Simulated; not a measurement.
A nudged elastic band was laid between two geometries of F2H2Si (5 atoms, charge 0, multiplicity 1).

Theory: RKS B3LYP-D4/def2-SVP.

```
movable images  : 7
climbing image  : yes
spring          : 5.0 eV/Å²
optimiser       : quadratic models (default)
start path      : through a guess of the saddle point
force threshold : 0.05 eV/Å
iteration limit : 60
end points      : relaxed
```

First end point:

```xyz
5
Properties=species:S:1:pos:R:3
Si 0.260 -0.022 0.131
F 0.311 -0.002 1.745
H 1.645 0.041 -0.386
F -0.531 1.302 -0.350
H -0.503 -1.213 -0.303
```

Last end point:

```xyz
5
Properties=species:S:1:pos:R:3
Si 0.215 -0.538 -0.844
F 1.203 -0.098 1.168
H 0.826 0.758 1.041
F -0.103 1.088 -0.510
H -0.959 -1.104 -0.019
```

Q: What changes between the two ends?

A: Bonds broken: Si1–F2, Si1–H3. Bonds formed: F2–H3. F2H2Si becomes FH + FHSi.

Q: Give the energies along the band, and the barrier.

A: It converged. The highest image is number 3 of 0 to 8, 3.69 eV above the first end and 0.62 eV above the last; the last end lies 3.07 eV above the first. Neighbouring images differ by up to 1.8 eV, so the band resolves the path poorly. A vibrational analysis at the climbing image gives one clearly imaginary mode, 1212i cm⁻¹: a first-order saddle point. The orbitals stay closed-shell, which can raise the energy where a bond breaks towards radicals; this wasn't checked here.

```json
{"image": "0", "path coordinate (Å)": "0.00", "energy (eV)": "0.00", "Si1–F2 (Å)": "1.62", "Si1–H3 (Å)": "1.48", "F2–H3 (Å)": "2.51"}
{"image": "1", "path coordinate (Å)": "0.45", "energy (eV)": "0.49", "Si1–F2 (Å)": "1.62", "Si1–H3 (Å)": "1.47", "F2–H3 (Å)": "2.09"}
{"image": "2", "path coordinate (Å)": "0.89", "energy (eV)": "2.27", "Si1–F2 (Å)": "1.72", "Si1–H3 (Å)": "1.50", "F2–H3 (Å)": "1.61"}
{"image": "3", "path coordinate (Å)": "1.34", "energy (eV)": "3.69", "Si1–F2 (Å)": "1.96", "Si1–H3 (Å)": "1.67", "F2–H3 (Å)": "1.16"}
{"image": "4", "path coordinate (Å)": "1.80", "energy (eV)": "3.29", "Si1–F2 (Å)": "2.24", "Si1–H3 (Å)": "2.20", "F2–H3 (Å)": "0.95"}
{"image": "5", "path coordinate (Å)": "2.26", "energy (eV)": "3.21", "Si1–F2 (Å)": "2.31", "Si1–H3 (Å)": "2.70", "F2–H3 (Å)": "0.93"}
{"image": "6", "path coordinate (Å)": "2.72", "energy (eV)": "3.20", "Si1–F2 (Å)": "2.33", "Si1–H3 (Å)": "2.75", "F2–H3 (Å)": "0.93"}
{"image": "7", "path coordinate (Å)": "3.18", "energy (eV)": "3.13", "Si1–F2 (Å)": "2.34", "Si1–H3 (Å)": "2.65", "F2–H3 (Å)": "0.93"}
{"image": "8", "path coordinate (Å)": "3.64", "energy (eV)": "3.07", "Si1–F2 (Å)": "2.28", "Si1–H3 (Å)": "2.37", "F2–H3 (Å)": "0.94"}
```

Q: What is the geometry of the highest image?

A: 
```xyz
5
Properties=species:S:1:pos:R:3
Si 0.199 -0.054 -0.394
F 0.921 0.020 1.424
H 1.612 0.050 0.492
F -0.755 1.267 -0.433
H -0.795 -1.177 -0.252
```

The band took 13 iterations and of the order of 90 core-seconds.

Time of the run: 94 s on 1 thread of Arm Neoverse V2, on a shared host, peak memory 0.1 GiB.
